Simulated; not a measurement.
Breaking the Si1–O2 bond in SiO (multiplicity 1 held). Energies count from the point at 1.513 Å.


Unrestricted levels (U-) break spin symmetry where that is lower. Active spaces are followed from rest. Full CI gives the lowest state of the spin. Curves can end on different states.

Cores are frozen in the correlated methods.

Programs: an electronic-structure code (Gaussian orbitals). Each number belongs to the level named beside it.

Q: What energy at R = 6.053 Å does U-SCS-MP2/6-31G give?

A: 581 kJ/mol

Doubts at one or more of the structures used: a spin-contaminated determinant (U-SCS-MP2/6-31G).

The program is a code for electronic structure.
